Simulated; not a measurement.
How far each method lies from RCCSDT(Q) for C4H6, singlet

Geometry: MP2(full)/6-31G*, from the G2/97 set.

```xyz
10

C     0.0000    0.0000    0.3050
C     0.0000   -0.7679   -0.9421
C     0.0000    0.7679   -0.9421
C     0.0000    0.0000    1.6300
H    -0.9128   -1.2718   -1.2493
H     0.9128   -1.2718   -1.2493
H     0.9128    1.2718   -1.2493
H    -0.9128    1.2718   -1.2493
H     0.0000   -0.9269    2.1956
H     0.0000    0.9269    2.1956
```

Basis cc-pVDZ. Correlated methods freeze the noble-gas cores, which leaves 22 electrons in 82 orbitals. R marks a restricted (for open shells ROHF) determinant. Active spaces: frontier = (8e, 8o) about the gap.

Full CI isn't at hand for all of this; RCCSDT(Q) serves as the reference, and is uncertain by about the last step of the cluster series.

The UHF ⟨S²⟩ is 0.000. The T1 diagnostic (RCCSD) is 0.0093 and the largest doubles amplitude (RCCSD) is 0.100.

```csv
level,E − E(RHF) (eV)
RMP2,-14.7093
RCCSD,-15.8988
RCCSD(T),-16.4636
```

**Question.** Estimate how far RCCSDT(Q) in cc-pVDZ lies from RCCSD(T). The table doesn't fix it; the size of (T) and the diagnostics are the guide.

**Answer.** RCCSDT(Q) in cc-pVDZ lies 5.8 kJ/mol below RCCSD(T), which is 11 % of the (T) step (-54.5 kJ/mol). The diagnostics are small and the rest is a small part of (T), but (T) is large here. The miss exceeds 1 kcal/mol.

The other levels:

| level | E − E(RCCSDT(Q)) (kJ/mol) | share of correlation (%) | wall time |
| --- | --- | --- | --- |
| CISD | 281.5 | 82.34 | 21 s |
| BCCD(T) | 5.6 | 99.65 | 4.5 s |
| RCCSDT | 3.8 | 99.76 | – |
| CASSCF (frontier space) | 1348.9 | 15.39 | – |
| NEVPT2 (frontier space) | 212.2 | 86.69 | 18 s (H100) |
| MRCISD (frontier space) | 203.5 | 87.24 | – |
| MRCISD+Q (frontier space) | 37.3 | 97.66 | 20 s (H100) |

The correlation energy at RCCSDT(Q), counted from RHF, is -16.523 eV. That run took 27 s on 2 threads of AMD EPYC 7R13 with a shared H100 80 GB, shared host.

Times hold each run's SCF and search for its determinant on a shared host, so for small cases they say little of a method's own cost; rows without a card ran on 1 thread of AMD EPYC 7R13.

Atomization energy (electronic, same basis, no zero-point term; atoms at the same level, unrestricted beside the R rows where the molecule is a closed shell, with restricted open-shell steps beyond CCSDT(Q)) at RCCSDT(Q): 3854.6 kJ/mol. Errors of other levels:

```json
{"level": "RHF", "error (kJ/mol)": "-815.4"}
{"level": "RMP2", "error (kJ/mol)": "60.2"}
{"level": "CISD", "error (kJ/mol)": "-263.2"}
{"level": "RCCSD", "error (kJ/mol)": "-47.0"}
{"level": "RCCSD(T)", "error (kJ/mol)": "-2.3"}
{"level": "BCCD(T)", "error (kJ/mol)": "-1.7"}
{"level": "RCCSDT", "error (kJ/mol)": "-3.6"}
```

This basis is far from its limit, so the value isn't to be set against a measured one. Truncated CI isn't size-consistent, which counts against it in atomization.
